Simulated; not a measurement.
Program: an electronic-structure code.

Input:

```yaml
crystal:
  periodic: [false, false, false]
  atoms:
    - { symbol: Si, position_ang: [-1.421126, 0.413971, -0.528972] }
    - { symbol: C, position_ang: [0.338732, 0.24307, -0.516785] }
    - { symbol: Si, position_ang: [1.255835, -0.533337, 0.78033] }
    - { symbol: H, position_ang: [-2.131081, 1.082069, -1.649756] }
    - { symbol: H, position_ang: [0.902981, 0.649602, -1.375157] }
    - { symbol: H, position_ang: [-2.224531, -0.117482, 0.603114] }
    - { symbol: H, position_ang: [2.736497, -0.640954, 0.730683] }
    - { symbol: H, position_ang: [0.542693, -1.09693, 1.956544] }
total_charge: 1
basis:
  gaussian: { orbitals: def2-SVP }
hamiltonian:
  xc: blyp
  dispersion: d4
neb:
  order_check: false
  images: 7
  f_tol: 0.05
  max_iterations: 8
  final_atoms:
    - { symbol: H, position_ang: [-0.59982719, -1.9027809, 0.68197796] }
    - { symbol: H, position_ang: [1.45189298, 1.18773107, -0.01342571] }
    - { symbol: H, position_ang: [-0.8454094, 0.36224913, 1.89818046] }
    - { symbol: H, position_ang: [1.62415782, -0.38605688, -0.85477654] }
    - { symbol: H, position_ang: [-1.58956274, 0.03817892, -0.39374466] }
    - { symbol: Si, position_ang: [-0.42166136, -0.42855744, 0.71428851] }
    - { symbol: C, position_ang: [0.88429025, 0.3148954, -0.4072392] }
    - { symbol: Si, position_ang: [-0.50388036, 0.81434969, -1.62525982] }
  initial_path: idpp
```

Command:

```bash
$ dft run input.yaml --threads 1 --pin off --max-ram 2048MiB --backend cpu --events-out ev --progress --plain --runs-dir out
```

Problem. What does the program answer?

Solution. The program refused the input.

```
Error: 6 input errors — fix all and re-run
  1. invalid value for `neb.final_atoms`: atom 0 is H but atom 0 of crystal.atoms is Si — the final endpoint must list the same atoms in the same order
  2. invalid value for `neb.final_atoms`: atom 1 is H but atom 1 of crystal.atoms is C — the final endpoint must list the same atoms in the same order
  3. invalid value for `neb.final_atoms`: atom 2 is H but atom 2 of crystal.atoms is Si — the final endpoint must list the same atoms in the same order
  4. invalid value for `neb.final_atoms`: atom 5 is Si but atom 5 of crystal.atoms is H — the final endpoint must list the same atoms in the same order
  5. invalid value for `neb.final_atoms`: atom 6 is C but atom 6 of crystal.atoms is H — the final endpoint must list the same atoms in the same order
  6. invalid value for `neb.final_atoms`: atom 7 is Si but atom 7 of crystal.atoms is H — the final endpoint must list the same atoms in the same order
```

The BLYP-D4/def2-SVP path search behind this (8 atoms in its input) lasted 0.03 s of wall time on one thread of Arm Neoverse V1. The host was shared, so the time is rough. The program was a development build.
